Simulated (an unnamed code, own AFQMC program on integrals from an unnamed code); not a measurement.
Integrals from the unnamed code, then the random walk in our own AFQMC program.

```yaml
crystal:
  periodic: [false, false, false]
  atoms:
    - {symbol: C, position_ang: [-0.571740, -1.922450, 0.740612]}
    - {symbol: Ti, position_ang: [-0.708021, -0.583716, -0.784499]}
    - {symbol: F, position_ang: [-0.100797, -1.409850, -2.185847]}
    - {symbol: Br, position_ang: [-2.987634, 0.002698, -0.934769]}
    - {symbol: O, position_ang: [0.317179, 0.752858, -0.305286]}
    - {symbol: Si, position_ang: [1.243024, 2.106854, 0.045206]}
    - {symbol: H, position_ang: [0.481065, -2.231110, 0.850304]}
    - {symbol: H, position_ang: [-0.928694, -1.456793, 1.672938]}
    - {symbol: H, position_ang: [-1.196979, -2.795352, 0.489933]}
    - {symbol: H, position_ang: [2.255463, 2.295442, -1.031935]}
    - {symbol: H, position_ang: [1.924357, 1.889377, 1.352909]}
    - {symbol: H, position_ang: [0.349878, 3.296941, 0.124431]}
basis:
  gaussian: {orbitals: def2-SVP}
magnetization: {spin_polarized: false}
correlation: {method: ccsd_t, electrons: outside_noble_gas, hamiltonian_folder: ham}
```

```sh
$ dft run in.yaml --threads 1 --pin off --events-out ev --progress --plain --max-ram 16896MiB --backend cuda --devices 0, --max-vram 18GiB
```

Options of the walk:

```
--method phaseless --trial cisd --walkers 1200 --populations 20 --least-time 60 --time-step 0.005 --steps-per-block 50 --equilibration-blocks 40 --max-blocks 4000 --target-error 0.00037 --factor-cut 1e-05 --seed 6191 --release-times 0.24,0.48,0.8,1.2 --release-step 0.04 --release-every 5 --taylor-order 6
```

Times are imaginary, in 1/Eh. The walk had a cap of 357 s. With eight or more populations the least sampling time is a fifth of least-time, and the error comes from their spread. Filled inner d shells are frozen with the cores.

Output of the walk:

```
orbitals 122  electrons 19 19  factors 1069 of 1527
reference energy -3924.94782022 Eh
CCSD correlation -0.91806278 Eh in 16 cycles, weight of the determinant in the CISD state 0.7211
energy of the start -3925.865886 Eh
 block  time / (1/Eh)  mean weight  energy / Eh
     1     0.250  0.9995  -3925.820694
     2     0.500  1.0002  -3925.844630
     3     0.750  0.9997  -3925.863123
     4     1.000  1.0008  -3925.876258
     5     1.250  1.0002  -3925.882005
    10     2.500  1.0001  -3925.896180
    31     7.750  0.9997  -3925.896425
    56    14.000  0.9987  -3925.907345
    81    20.250  0.9988  -3925.912567
   106    26.500  1.0001  -3925.906320
   121    30.250  0.9996  -3925.926250
   131    32.750  0.9998  -3925.903379
   156    39.000  0.9995  -3925.915041
   181    45.250  1.0005  -3925.906127
   206    51.500  0.9992  -3925.908000
   231    57.750  1.0008  -3925.909543
   236    59.000  0.9999  -3925.895120
error from the spread of 20 populations
released: time / (1/Eh)  energy / Eh  error  mean overlap
  0.24  -3925.905935  0.001030  0.9978
  0.48  -3925.906773  0.001444  0.9997
  0.80  -3925.904939  0.002276  1.0047
  1.20  -3925.909437  0.002837  0.9859
energy -3925.907142 +/- 0.000800 Eh
(rows thinned)
```

The run passed its tests (sampling time, drift between the halves within three errors, error under three times the target), which doesn't prove that it has relaxed, ending at its cap on processor time. The second half of the sampling lies above the first by 1.7 errors of their difference, so the energy may still be moving and its error bar be too small.

Against this walk (error 21.8 meV) on the same determinant: CCSD(T) 136.9 meV higher. The error is statistical and leaves out the bias of the constraint. None of these is a sure reference here. The released energies get too noisy after the second time (errors over twice the walk's own, or jumping) (meV from the phaseless value at times in 1/Eh: 33 ± 28 at 0.24, 10 ± 39 at 0.48, 60 ± 62 at 0.80, -62 ± 77 at 1.20), so they give no level.

Cautions: constraint bias not in the error; error above the target (21.8 against 10.1 meV); no relativity below Rb; no spin-orbit coupling; outer-core shells of the metal frozen; inner d shell frozen.

The walk took 6 min on 1 × NVIDIA H100 80GB HBM3 with 2 threads of AMD EPYC 7R13 Processor (Zen 3) (shared host) (the card was shared). The log's last line is the phaseless energy.
